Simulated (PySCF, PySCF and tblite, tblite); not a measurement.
# C5H6O: telling isomers apart by computed NMR, part 3 of 4

PySCF and tblite. Atoms count from 0. The steps go on from the part before.

## Step 17: Boltzmann average, isomer C: properties at mPW1PW91/pcSseg-1 in methanol

What the job is given:

```
{"job": {"study": "conf", "smiles": "OC1=CC=CC1", "search": {"seed": 2379, "n_embed": 60, "ff_keep": 14, "window": 2.5, "nmax": 6, "temps": [250, 298.15, 350], "t_ref": 298.15, "order": 0.0005}, "level": {"nmr": {"xc": "mPW1PW91", "basis": "pcSseg-1", "solvent": "methanol"}, "sp": {"xc": "B3LYP", "basis": "def2-SVP", "solvent": "methanol"}}, "kind": "conf"}, "charge": 0, "multiplicity": 1}
O      2.218359    -0.374921     0.074352
C      0.899264    -0.064914     0.058171
C      0.288899     1.108904     0.296995
C     -1.138052     0.920101     0.153877
C     -1.398763    -0.353035    -0.168491
C     -0.117040    -1.116620    -0.263011
H      2.731467     0.410326     0.297519
H      0.758230     2.042419     0.552315
H     -1.855783     1.708730     0.293094
H     -2.358719    -0.801723    -0.341678
H     -0.071707    -1.943686     0.447062
H      0.045044    -1.536265    -1.256939
```

The log of the run:

```text
conformer  sym    E(xTB)   E(DFT)   G(298.15 K)  weight  dipole/D
    1     Cs      0.000    0.000    0.000   0.6734    1.232
    2     Cs      1.591    0.643    0.429   0.3266    2.809

mean shielding (ppm) by class
class atoms           250 K   298.15 K      350 K
  0 O  0            214.409    214.295      214.2
  1 C  1                9.8      9.836      9.866
  2 C  2             79.798     79.848     79.889
  3 C  3             46.427     46.403     46.383
  4 C  4             60.897      60.92     60.938
  5 C  5            143.107    143.026    142.959
  6 H  6              26.17     26.175      26.18
  7 H  7             26.139      26.14     26.141
  8 H  8             25.122      25.12     25.118
  9 H  9             25.829     25.831     25.833
 10 H  10,11         28.567     28.565     28.564
```

It took 53 s on 1 thread of Arm Neoverse N1, shared host. This counts the runs that the step sums up.

The search (ETKDG, MMFF94s, GFN2-xTB) embedded 60 structures, kept 2 distinct ones after the force field and 2 after xTB; 2 were carried on (window 2.5 kcal/mol at the search's own energies). Energies: B3LYP/def2-SVP in methanol with D3(BJ).

Conformer by conformer (298 K):

```
no.  group  mirror pair  ΔE xTB  ΔE DFT    ΔG  weight (%)  μ (D)  H6–O0–C1–C5 (°)     A, B, C (GHz)
  1     Cs           no    0.00    0.00  0.00        67.3   1.23             -180  8.35, 3.46, 2.48
  2     Cs           no    1.59    0.64  0.43        32.7   2.81                0  8.34, 3.46, 2.48
```

Energies in kcal/mol. ΔG holds xTB vibrations and rotation, symmetry numbers and mirror pairs.

Weights (%) by temperature:

```
no.  250 K  298 K  350 K
  1   71.2   67.3   64.2
  2   28.8   32.7   35.8
```

How the weights hang on the way they are made:

```
                      scheme    1   2  mean μ (D)
             DFT free energy   67  33        1.75
DFT energy, symmetry counted   75  25        1.63
            DFT energy alone   75  25        1.63
xTB energy, symmetry counted   94   6        1.33
             xTB free energy   91   9        1.37
       lowest conformer only  100   0        1.23
               equal weights   50  50        2.02
```

Shifts against references run at the same level (1H TMS 31.74, 13C TMS 187.0 ppm of shielding), by class of atoms, at 298 K:

```
   atoms                                                  environment      no. 1      no. 2    average
      C1                                 alkene carbon bearing oxygen      177.5      176.5      177.2
      C3                                                    alkene CH      140.4      141.0      140.6
      C4                                                    alkene CH      126.3      125.7      126.1
      C2                β carbon of an enol-ether or enamine type C=C      107.6      106.3      107.1
      C5                                              allylic sp3 CH2       43.3       45.4       44.0
      H8                                     hydrogen on an alkene CH       6.60       6.66       6.62
      H9                                     hydrogen on an alkene CH       5.92       5.88       5.91
      H7  hydrogen on a β carbon of an enol-ether or enamine type C=C       5.61       5.58       5.60
      H6                                   hydrogen on an enol oxygen       5.61       5.47       5.56
H10, H11                               hydrogen on an allylic sp3 CH2       3.16       3.20       3.17
      O0                                                  enol oxygen  215.3 (σ)  212.3 (σ)  214.3 (σ)
```

Effective distances for nuclear Overhauser effects, ⟨r⁻⁶⟩^(−1/6) over all pairs of two classes (Å): H8···H9 2.64; H7···H8 2.65; H9···H10 2.67; H6···H7 2.73; H6···H10 3.06.

## Step 18: Shieldings, isomer B, conformer 1: wB97X-D/6-311+G(2d,p)

What the job is given:

```
{"job": {"xc": "wB97X-D", "basis": "6-311+G(2d,p)", "kind": "nmr", "pop": false}, "charge": 0, "multiplicity": 1}
O     -1.917648     0.754857     0.597263
C     -0.896997     0.297487    -0.249087
C     -0.405346    -1.113926    -0.002813
C      0.933160    -1.115407     0.014172
C      1.426546     0.252433    -0.130146
C      0.391162     1.094301    -0.235667
H     -1.614134     0.742106     1.513913
H     -1.308829     0.338129    -1.272762
H     -1.076585    -1.953029     0.092439
H      1.583094    -1.971786     0.125193
H      2.477036     0.506503    -0.136508
H      0.409739     2.167645    -0.342023
```

The log of the run:

```text
coarse grid: 10240 points
cycle   1  E = -269.2221384967  dE =  1.194e+00  |g| = 6.279e-01  |ddm| = 3.396e+00
cycle   2  E = -269.2227520986  dE = -6.136e-04  |g| = 6.863e-01  |ddm| = 1.572e+00
cycle   3  E = -269.2990011238  dE = -7.625e-02  |g| = 6.338e-02  |ddm| = 6.093e-01
cycle   4  E = -269.2997760685  dE = -7.749e-04  |g| = 2.460e-02  |ddm| = 1.008e-01
cycle   5  E = -269.2999302645  dE = -1.542e-04  |g| = 4.839e-03  |ddm| = 3.901e-02
cycle   6  E = -269.2999373503  dE = -7.086e-06  |g| = 1.039e-03  |ddm| = 1.643e-02
final grid: 99480 points
cycle   7  E = -269.2968020947  dE = -1.694e-04  |g| = 3.380e-03  |ddm| = 1.781e-01
cycle   8  E = -269.2968042574  dE = -2.163e-06  |g| = 2.118e-03  |ddm| = 2.780e-02
cycle   9  E = -269.2968050154  dE = -7.580e-07  |g| = 9.337e-04  |ddm| = 3.772e-03
cycle  10  E = -269.2968051963  dE = -1.809e-07  |g| = 1.783e-04  |ddm| = 2.748e-03
cycle  11  E = -269.2968052039  dE = -7.635e-09  |g| = 5.013e-05  |ddm| = 5.133e-04
cycle  12  E = -269.2968052050  dE = -1.108e-09  |g| = 1.665e-05  |ddm| = 2.157e-04
cycle  13  E = -269.2968052052  dE = -1.432e-10  |g| = 9.467e-06  |ddm| = 5.022e-05
converged SCF energy = -269.2968052052

GIAO shielding tensors (ppm)
atom      isotropic    diamagn.    paramagn.     s11        s22        s33       span
  0 O      307.477     374.922     -67.445    259.522    263.746    399.162    139.640
  1 C      102.887     241.888    -139.001     75.943    107.137    125.582     49.639
  2 C       40.810     257.787    -216.977    -67.189     37.925    151.694    218.882
  3 C       51.262     258.785    -207.524    -57.043     60.528    150.300    207.344
  4 C       51.261     258.779    -207.518    -57.044     60.536    150.291    207.335
  5 C       40.791     257.786    -216.995    -67.212     37.924    151.662    218.874
  6 H       31.988      29.033       2.955     23.608     28.516     43.839     20.231
  7 H       26.935      29.665      -2.730     24.233     25.291     31.282      7.049
  8 H       25.260      31.407      -6.147     22.037     26.471     27.272      5.236
  9 H       25.361      30.859      -5.498     23.537     24.689     27.858      4.321
 10 H       25.361      30.856      -5.496     23.536     24.688     27.858      4.322
 11 H       25.260      31.406      -6.146     22.037     26.470     27.273      5.236
```

Run time: 39 s. Hardware: 1 thread of Arm Neoverse N1, shared host; peak memory 0.86 GiB.

This run: HOMO -8.34 eV, LUMO 0.55 eV; dipole 1.53 D.

## Step 19: Single-point energy, isomer B, conformer 1: HSE06/def2-SVP

Changed since step 18:

```diff
@@ -1,2 +1,2 @@
-{"job": {"xc": "wB97X-D", "basis": "6-311+G(2d,p)", "kind": "nmr", "pop": false}, "charge": 0, "multiplicity": 1}
+{"job": {"xc": "HSE06", "basis": "def2-SVP", "kind": "sp"}, "charge": 0, "multiplicity": 1}
 O     -1.917648     0.754857     0.597263
```

The log of the run:

```text
coarse grid: 10240 points
cycle   1  E = -268.6949114020  dE =  8.971e-01  |g| = 6.274e-01  |ddm| = 3.790e+00
cycle   2  E = -268.6411014391  dE =  5.381e-02  |g| = 8.336e-01  |ddm| = 1.290e+00
cycle   3  E = -268.7746058504  dE = -1.335e-01  |g| = 9.073e-02  |ddm| = 7.848e-01
cycle   4  E = -268.7762770745  dE = -1.671e-03  |g| = 3.002e-02  |ddm| = 1.218e-01
cycle   5  E = -268.7765024130  dE = -2.253e-04  |g| = 4.092e-03  |ddm| = 3.523e-02
cycle   6  E = -268.7765057863  dE = -3.373e-06  |g| = 1.025e-03  |ddm| = 7.839e-03
final grid: 99480 points
cycle   7  E = -268.8234077036  dE = -2.647e-05  |g| = 4.320e-03  |ddm| = 2.811e-02
cycle   8  E = -268.8234036374  dE =  4.066e-06  |g| = 5.824e-03  |ddm| = 1.060e-02
cycle   9  E = -268.8234124943  dE = -8.857e-06  |g| = 1.178e-03  |ddm| = 6.690e-03
cycle  10  E = -268.8234128720  dE = -3.777e-07  |g| = 1.755e-04  |ddm| = 1.438e-03
cycle  11  E = -268.8234128776  dE = -5.585e-09  |g| = 1.031e-04  |ddm| = 2.444e-04
cycle  12  E = -268.8234128797  dE = -2.069e-09  |g| = 1.306e-05  |ddm| = 9.373e-05
cycle  13  E = -268.8234128797  dE = -3.604e-11  |g| = 2.641e-06  |ddm| = 1.638e-05
converged SCF energy = -268.8234128797
```

It took 15 s on 1 thread of Arm Neoverse N1, shared host.

In short: HOMO -6.03 eV, LUMO -1.36 eV; dipole 1.30 D.

## Step 20: Boltzmann average, isomer B: properties at wB97X-D/6-311+G(2d,p)

What the job is given:

```
{"job": {"study": "conf", "smiles": "OC1C=CC=C1", "search": {"seed": 2379, "n_embed": 60, "ff_keep": 14, "window": 2.5, "nmax": 6, "temps": [250, 298.15, 350], "t_ref": 298.15, "order": 0.0005}, "level": {"nmr": {"xc": "wB97X-D", "basis": "6-311+G(2d,p)"}, "sp": {"xc": "HSE06", "basis": "def2-SVP"}, "alter": {"geometry": "GFN1-xTB"}, "change": "wB97X-D/6-311+G(2d,p); energies HSE06/def2-SVP; GFN1-xTB geometries"}, "kind": "conf"}, "charge": 0, "multiplicity": 1}
O     -1.917648     0.754857     0.597263
C     -0.896997     0.297487    -0.249087
C     -0.405346    -1.113926    -0.002813
C      0.933160    -1.115407     0.014172
C      1.426546     0.252433    -0.130146
C      0.391162     1.094301    -0.235667
H     -1.614134     0.742106     1.513913
H     -1.308829     0.338129    -1.272762
H     -1.076585    -1.953029     0.092439
H      1.583094    -1.971786     0.125193
H      2.477036     0.506503    -0.136508
H      0.409739     2.167645    -0.342023
```

The log of the run:

```text
conformer  sym    E(xTB)   E(DFT)   G(298.15 K)  weight  dipole/D
    1     Cs      0.000    0.000    0.000   1.0000    1.298

mean shielding (ppm) by class
class atoms           250 K   298.15 K      350 K
  0 O  0            307.477    307.477    307.477
  1 C  1            102.887    102.887    102.887
  2 C  2,5           40.801     40.801     40.801
  3 C  3,4           51.261     51.261     51.261
  4 H  6             31.988     31.988     31.988
  5 H  7             26.935     26.935     26.935
  6 H  8,11           25.26      25.26      25.26
  7 H  9,10          25.361     25.361     25.361
```

Wall time 54 s (1 thread of Arm Neoverse N1, shared host). This counts the runs that the step sums up.

Against the first level, at 298 K (shieldings, ppm; largest changes first):

```
  atoms  mPW1PW91/pcSseg-1 in methanol  wB97X-D/6-311+G(2d,p)  change
     O0                          319.7                  307.5   -12.3
 C3, C4                           47.0                   51.3    +4.3
 C2, C5                           37.6                   40.8    +3.2
     C1                           99.9                  102.9    +3.0
     H6                          30.81                  31.99   +1.18
     H7                          26.58                  26.93   +0.36
H8, H11                          24.97                  25.26   +0.29
H9, H10                          25.10                  25.36   +0.26
```

Weights: from B3LYP/def2-SVP in methanol energies 1: 100 %; from HSE06/def2-SVP energies 1: 100 % (with a dispersion term where the level has one and the same thermal terms, so they don't follow from the SCF energies alone). Times: 27 s and 54 s.

## Step 21: Shieldings, isomer A, conformer 1: HF/pcSseg-1 in tetrahydrofuran

What the job is given:

```
{"job": {"xc": "HF", "basis": "pcSseg-1", "solvent": "tetrahydrofuran", "scf": {"conv": 1e-06}, "kind": "nmr", "pop": false}, "charge": 0, "multiplicity": 1}
O      2.297972     0.568670     0.237617
C      0.985163     0.254426     0.100503
C      0.401268    -0.955342     0.055009
C     -1.073244    -0.778643    -0.106859
C     -1.225330     0.706687    -0.144378
C     -0.027433     1.289090    -0.023385
H      2.816816    -0.240643     0.304982
H      0.879194    -1.915891     0.119562
H     -1.633245    -1.217469     0.722210
H     -1.444683    -1.242692    -1.023548
H     -2.176976     1.192967    -0.253977
H      0.201695     2.338153    -0.013763
```

The log of the run:

```text
final grid: 99480 points
cycle   1  E = -267.5315852120  dE =  1.768e+00  |g| = 5.332e-01  |ddm| = 3.124e+00
cycle   2  E = -267.6034512697  dE = -7.187e-02  |g| = 2.295e-01  |ddm| = 5.753e-01
cycle   3  E = -267.6139031207  dE = -1.045e-02  |g| = 7.685e-02  |ddm| = 2.158e-01
cycle   4  E = -267.6155225211  dE = -1.619e-03  |g| = 1.181e-02  |ddm| = 9.162e-02
cycle   5  E = -267.6155855192  dE = -6.300e-05  |g| = 4.055e-03  |ddm| = 1.998e-02
cycle   6  E = -267.6155947807  dE = -9.262e-06  |g| = 1.509e-03  |ddm| = 6.995e-03
cycle   7  E = -267.6155964388  dE = -1.658e-06  |g| = 3.966e-04  |ddm| = 3.518e-03
cycle   8  E = -267.6155965875  dE = -1.487e-07  |g| = 1.842e-04  |ddm| = 1.012e-03
converged SCF energy = -267.6155965875

GIAO shielding tensors (ppm)
atom      isotropic    diamagn.    paramagn.     s11        s22        s33       span
  0 O      256.082     390.644    -134.563    188.692    288.017    291.535    102.843
  1 C       26.297     251.333    -225.036    -89.476     62.862    105.506    194.981
  2 C       89.688     257.922    -168.234      1.516    107.647    159.901    158.386
  3 C      158.204     245.511     -87.306    150.339    156.067    168.207     17.868
  4 C       43.861     255.706    -211.845    -82.232     45.831    167.983    250.215
  5 C       58.704     252.995    -194.291    -58.705     82.006    152.810    211.515
  6 H       26.764      31.048      -4.283     17.927     24.772     37.595     19.668
  7 H       26.656      32.436      -5.781     23.766     26.831     29.370      5.604
  8 H       29.157      29.231      -0.074     24.337     26.746     36.388     12.051
  9 H       29.155      29.226      -0.071     24.336     26.744     36.386     12.050
 10 H       25.045      30.680      -5.634     23.641     25.046     26.448      2.807
 11 H       25.527      30.447      -4.921     23.549     24.715     28.316      4.767
```

Wall time 7.8 s (1 thread of Arm Neoverse N1, shared host).

In short: HOMO -8.28 eV, LUMO 3.45 eV; dipole 1.78 D.

## Step 22: Shieldings, isomer A, conformer 2: HF/pcSseg-1 in tetrahydrofuran

What the job is given:

```
{"job": {"xc": "HF", "basis": "pcSseg-1", "solvent": "tetrahydrofuran", "scf": {"conv": 1e-06}, "kind": "nmr", "pop": false}, "charge": 0, "multiplicity": 1}
O      2.378704     0.157944     0.090364
C      1.021288     0.107564     0.041512
C      0.182220     1.155788     0.107777
C     -1.223275     0.659791     0.016243
C     -1.050950    -0.817145    -0.109405
C      0.252688    -1.118146    -0.093289
H      2.730147    -0.736586     0.020775
H      0.447306     2.189466     0.208844
H     -1.748199     1.076203    -0.846423
H     -1.807954     0.921395     0.900937
H     -1.876288    -1.499304    -0.197250
H      0.695512    -2.097657    -0.166111
```

The log of the run:

```text
final grid: 99480 points
cycle   1  E = -267.5278747328  dE =  1.770e+00  |g| = 5.410e-01  |ddm| = 3.134e+00
cycle   2  E = -267.6006166024  dE = -7.274e-02  |g| = 2.374e-01  |ddm| = 5.822e-01
cycle   3  E = -267.6117373905  dE = -1.112e-02  |g| = 7.672e-02  |ddm| = 2.156e-01
cycle   4  E = -267.6133789935  dE = -1.642e-03  |g| = 1.180e-02  |ddm| = 9.340e-02
cycle   5  E = -267.6134423220  dE = -6.333e-05  |g| = 3.920e-03  |ddm| = 2.008e-02
cycle   6  E = -267.6134513052  dE = -8.983e-06  |g| = 1.464e-03  |ddm| = 7.150e-03
cycle   7  E = -267.6134528796  dE = -1.574e-06  |g| = 3.660e-04  |ddm| = 3.432e-03
cycle   8  E = -267.6134530114  dE = -1.318e-07  |g| = 1.693e-04  |ddm| = 9.997e-04
converged SCF energy = -267.6134530114

GIAO shielding tensors (ppm)
atom      isotropic    diamagn.    paramagn.     s11        s22        s33       span
  0 O      259.445     390.987    -131.542    206.484    282.311    289.541     83.057
  1 C       28.028     252.240    -224.213    -86.703     64.538    106.248    192.950
  2 C       87.954     254.311    -166.357     -2.141    101.842    164.162    166.304
  3 C      157.605     245.241     -87.636    149.632    155.478    167.706     18.073
  4 C       43.475     256.287    -212.812    -83.324     44.867    168.883    252.206
  5 C       58.209     256.457    -198.247    -57.132     84.837    146.923    204.055
  6 H       27.244      31.088      -3.843     18.221     24.652     38.859     20.638
  7 H       26.546      31.257      -4.711     23.667     26.595     29.377      5.710
  8 H       29.114      29.010       0.104     24.301     26.677     36.364     12.063
  9 H       29.114      29.015       0.099     24.299     26.681     36.363     12.064
 10 H       25.023      31.005      -5.982     23.705     24.912     26.452      2.747
 11 H       25.637      31.635      -5.998     23.675     24.714     28.521      4.846
```

Run time: 7.6 s. Hardware: 1 thread of Arm Neoverse N1, shared host.

In short: HOMO -8.23 eV, LUMO 3.39 eV; dipole 2.41 D.

## Step 23: Averages, isomer A: properties at HF/pcSseg-1 in tetrahydrofuran

What the job is given:

```
{"job": {"study": "conf", "smiles": "OC1=CCC=C1", "search": {"seed": 2379, "n_embed": 60, "ff_keep": 14, "window": 2.5, "nmax": 6, "temps": [250, 298.15, 350], "t_ref": 298.15, "order": 0.0005}, "level": {"nmr": {"xc": "HF", "basis": "pcSseg-1", "solvent": "tetrahydrofuran", "scf": {"conv": 1e-06}}, "change": "HF/pcSseg-1; solvent tetrahydrofuran; conv 1e-06"}, "kind": "conf"}, "charge": 0, "multiplicity": 1}
O      2.297972     0.568670     0.237617
C      0.985163     0.254426     0.100503
C      0.401268    -0.955342     0.055009
C     -1.073244    -0.778643    -0.106859
C     -1.225330     0.706687    -0.144378
C     -0.027433     1.289090    -0.023385
H      2.816816    -0.240643     0.304982
H      0.879194    -1.915891     0.119562
H     -1.633245    -1.217469     0.722210
H     -1.444683    -1.242692    -1.023548
H     -2.176976     1.192967    -0.253977
H      0.201695     2.338153    -0.013763
```

The log of the run:

```text
conformer  sym    E(xTB)   E(DFT)   G(298.15 K)  weight  dipole/D
    1     Cs      0.000    0.000    0.000   0.8600    1.782
    2     Cs      0.709    1.262    1.076   0.1400    2.411

mean shielding (ppm) by class
class atoms           250 K   298.15 K      350 K
  0 O  0            256.419    256.552    256.684
  1 C  1             26.471     26.539     26.607
  2 C  2             89.514     89.445     89.377
  3 C  3            158.144    158.121    158.097
  4 C  4             43.822     43.807     43.792
  5 C  5             58.654     58.635     58.615
  6 H  6             26.813     26.832      26.85
  7 H  7             26.645      26.64     26.636
  8 H  8,9           29.152      29.15     29.149
  9 H  10            25.043     25.042     25.041
 10 H  11            25.538     25.542     25.546
```

Wall time 16 s (1 thread of Arm Neoverse N1, shared host). This counts the runs that the step sums up.

Against the first level, at 298 K (shieldings, ppm; largest changes first):

```
 atoms  mPW1PW91/pcSseg-1 in methanol  HF/pcSseg-1 in tetrahydrofuran  change
    O0                          229.0                           256.6   +27.5
    C3                          143.8                           158.1   +14.3
    C2                           80.4                            89.4    +9.0
    C5                           50.4                            58.6    +8.2
    C1                           19.4                            26.5    +7.1
    C4                           40.4                            43.8    +3.4
H8, H9                          28.46                           29.15   +0.69
   H11                          25.12                           25.54   +0.42
    H6                          26.45                           26.83   +0.38
    H7                          26.27                           26.64   +0.37
```

Weights: from B3LYP/def2-SVP in methanol energies 1: 72 %, 2: 28 %; from HF/pcSseg-1 in tetrahydrofuran energies 1: 86 %, 2: 14 % (with a dispersion term where the level has one and the same thermal terms, so they don't follow from the SCF energies alone). Times: 57 s and 16 s.

(Part 3 of 4 ends here.)
